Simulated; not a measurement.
TlSe (I4/mcm, No. 140) was calculated with PBE (PAW).

Numerical settings: plane-wave cutoff 500 eV, scalar-relativistic PAW data made under PBE.

Computed at the level's own relaxed cell.

Q: Estimate the volume per atom, equilibrium lattice constant a and lattice parameter c that the calculation returns.

A: 
- volume per atom: 30.43 Å³/atom
- equilibrium lattice constant a: 8.248 Å
- lattice parameter c: 7.156 Å

Note: the volume lies 9 % above that of the published cell.

Spin–orbit coupling is not included; it can shift volumes and moduli of such heavy elements.

Computed values are for the static lattice.
